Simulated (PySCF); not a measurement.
# C2H4F2 (1,1-difluoroethane) at 6 levels

We compute a comparison of 6 runs (HF/STO-3G, BHLYP/6-311+G**, CAM-B3LYP/6-311+G**, M06-2X/6-311+G**, PBE/6-311+G**, TPSS/6-311+G**) of C2H4F2 (1,1-difluoroethane). The job is set up through a Python script.

Program for the calculation: PySCF 2.14.0.

1 further run of the same task is left out (set aside as unsound or not needed).

### 1 The molecule

The species is C2H4F2 (8 atoms), meant as a singlet with charge 0. As SMILES, `CC(F)F`. The C2–H8 distance was set to 1.643 Å, away from the relaxed value. At this shape a bond of the SMILES string is far longer than usual.

Bond lengths: C1–C2 1.497 Å, C2–F3 1.361 Å, C2–F4 1.361 Å, C1–H5 1.091 Å, C1–H6 1.091 Å, C1–H7 1.090 Å. Angles: C1–C2–F3 110.3°, C1–C2–F4 110.3°, F3–C2–F4 107.0°, C2–C1–H5 109.4°, C2–C1–H6 109.9°, C2–C1–H7 109.9°, H5–C1–H6 109.3°, H5–C1–H7 109.3°, H6–C1–H7 109.1°. A long bond or contact: C2–H8 1.643 Å.

### 2 A single-point energy at HF/STO-3G (run 1)

Contents of run.py:

```python
from pyscf import gto, scf

mol = gto.M(
    atom='''
C      0.907652     1.864559    -0.275023
C      0.803151    -0.962094    -0.334550
F      2.650358    -1.954578     1.153232
F      1.219268    -1.819840    -2.722596
H      2.755994     2.496294    -0.933971
H      0.604351     2.535789     1.649663
H     -0.555562     2.645016    -1.498243
H     -1.901253    -2.147485     0.622665
''',
    basis='sto-3g',
    unit='bohr',
    max_memory=1860,
    verbose=4,
    charge=0,
)

myscf = scf.RHF(mol)
myscf.conv_tol = 1e-10
myscf.kernel()
if not myscf.converged:
    myscf = myscf.newton().run(myscf.mo_coeff, myscf.mo_occ)

e_final = myscf.e_tot
print('Final energy', e_final)
```

Run with:

```
OMP_NUM_THREADS=1 python run.py
```

The program printed:

```text
PySCF version 2.14.0

[... 62 lines left out ...]
converged SCF energy = -273.105961465937
Final energy -273.1059614659366
```

It took 0.56 s on 1 thread of Arm Neoverse V2, shared host; peak memory 0.099 GiB.

### 3 The energy at BHLYP/6-311+G(d,p) (run 2)

Contents of input.py:

```python
from pyscf import gto, dft

molecule = gto.Mole()
molecule.atom = '''
C      0.907652     1.864559    -0.275023
C      0.803151    -0.962094    -0.334550
F      2.650358    -1.954578     1.153232
F      1.219268    -1.819840    -2.722596
H      2.755994     2.496294    -0.933971
H      0.604351     2.535789     1.649663
H     -0.555562     2.645016    -1.498243
H     -1.901253    -2.147485     0.622665
'''
molecule.unit = 'bohr'
molecule.verbose = 4
molecule.spin = 0
molecule.basis = '6-311+g**'
molecule.max_memory = 1860
molecule.build()

myscf = dft.RKS(molecule, xc='bhandhlyp')
myscf.grids.level = 5
myscf.conv_tol = 1e-10
myscf.kernel()
if not myscf.converged:
    myscf = myscf.newton().run(myscf.mo_coeff, myscf.mo_occ)

e_tot = myscf.e_tot
print('E = %.10f Eh' % e_tot)
```

Run with:

```
OMP_NUM_THREADS=1 python input.py
```

The program printed:

```text
PySCF version 2.14.0

[... 76 lines left out ...]
converged SCF energy = -278.191317222842
E = -278.1913172228 Eh
```

Wall time 21 s (1 thread of Arm Neoverse V2, shared host); peak memory 0.59 GiB.

Runs 3 to 5 aren't shown in full; the table further down has their settings and results.

### 4 A single-point energy at TPSS/6-311+G(d,p) (run 6)

Contents of calc.py:

```python
from pyscf import gto, dft

molecule = gto.Mole()
molecule.atom = '''
C    0.480309   0.986682  -0.145536
C    0.425009  -0.509118  -0.177036
F    1.402509  -1.034318   0.610264
F    0.645209  -0.963018  -1.440736
H    1.458409   1.320982  -0.494236
H    0.319809   1.341882   0.872964
H   -0.293991   1.399682  -0.792836
H   -1.006100  -1.136400   0.329500
'''
molecule.spin = 0
molecule.max_memory = 1860
molecule.verbose = 3
molecule.basis = '6-311+g**'
molecule.build()

ks = dft.RKS(molecule)
ks.xc = 'tpss'
ks.conv_tol = 1e-10
ks.grids.level = 5
ks.kernel()
if not ks.converged:
    ks = ks.newton().run(ks.mo_coeff, ks.mo_occ)

etot = ks.e_tot
print('E(%s) = %.9f' % ('TPSS', etot))
```

Run with:

```
OMP_NUM_THREADS=1 python calc.py
```

The program printed:

```text
converged SCF energy = -278.356649642634
E(TPSS) = -278.356649643
```

It took 50 s on 1 thread of Arm Neoverse V2, shared host; peak memory 0.62 GiB.

### 5 All runs side by side

```tsv
run	level	integration grid	energy (Eh)	dipole moment (D)	HOMO energy (eV)	LUMO energy (eV)	wall time
1	HF/STO-3G	–	-273.105961	1.38	-9.02	8.24	0.56 s
2	BHLYP/6-311+G**	5	-278.191317	2.35	-10.13	0.00	21 s
3	CAM-B3LYP/6-311+G**	5	-278.235557	2.28	-10.23	0.10	32 s
4	M06-2X/6-311+G**	5	-278.214982	2.30	-10.07	-0.04	46 s
5	PBE/6-311+G**	5	-278.036088	2.09	-7.37	-1.73	22 s
6	TPSS/6-311+G**	5	-278.356650	2.13	-7.51	-1.57	50 s
```

### 6 Results

| quantity | value |
| --- | --- |
| run 6: total energy | -278.35665 Eh |
| run 6: dipole moment | 2.13 D |
| run 6: HOMO energy | -7.51 eV |
| run 6: LUMO energy | -1.57 eV |
| run 6: HOMO–LUMO gap | 5.94 eV |

In words: The dipole moment (its size) runs from 1.38 D (HF/STO-3G) to 2.35 D (BHLYP/6-311+G**). The two ends differ in method and basis. The HOMO–LUMO gap runs from 5.64 eV (PBE/6-311+G**) to 17.26 eV (HF/STO-3G). Totals of different functionals can't be ranked against each other. In run 1 the basis is minimal, so the values are rough. All runs together took 2.8 min, the longest 50 s.
